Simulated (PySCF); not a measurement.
Bicyclo[2.1.0]pentane, C5H8.
Numbering: `[CH2:1]1[CH2:2][C@H:3]2[CH2:4][C@@H:5]12`

Definitions: NICS(0) = −σiso at the ring centroid; NICS(1) = −σiso and NICS(1)zz = −σzz at ±1 Å along the ring normal z. Level: GIAO PBE0/pcSseg-2 (PySCF, non-relativistic, gas phase) on the PBE0-D3(BJ)/def2-TZVP geometry, one conformer.

Rings: 1. C1–C2–C3–C5; 2. C3–C4–C5.

```
set  NICS(0)  NICS(1), two faces  NICS(1)zz, two faces
  P     -7.3          0.4 / -5.6             2.9 / 0.2
  Q    -44.3        -10.3 / -5.9         -27.1 / -18.9
```

Question: Which set (ppm) belongs to which ring?

Answer: P = 1, Q = 2.
- 1 (4-membered carbocycle; formal bonds all single): mean NICS(1)zz 1.6 ppm, near zero. C1, C2, C3, C5 have four or more neighbours; no verdict on aromaticity is drawn.
- 2 (3-membered carbocycle; formal bonds all single): mean NICS(1)zz -23.0 ppm, shielded. C3, C4, C5 have four or more neighbours, so the value isn't read as a sign of a π ring current.

Question: How do the rings differ in shape?

Answer: 
| ring | bond lengths (Å) | rms pucker (Å) | HOMA | nearest outside atom to a NICS(1) probe (Å) |
| --- | --- | --- | --- | --- |
| 1 | 1.553, 1.523, 1.522, 1.523 | 0.00 | – | carbon 1.27 |
| 2 | 1.492, 1.492, 1.522 | 0.00 | – | carbon 1.34 |

Time and hardware: the PBE0/pcSseg-2 NMR shielding run behind this (13 atoms in its input) took 27 s of wall time on 2 threads of Intel Xeon Platinum 8488C, with a peak memory of 1.9 GiB. The host was shared with other jobs, which can slow a run.
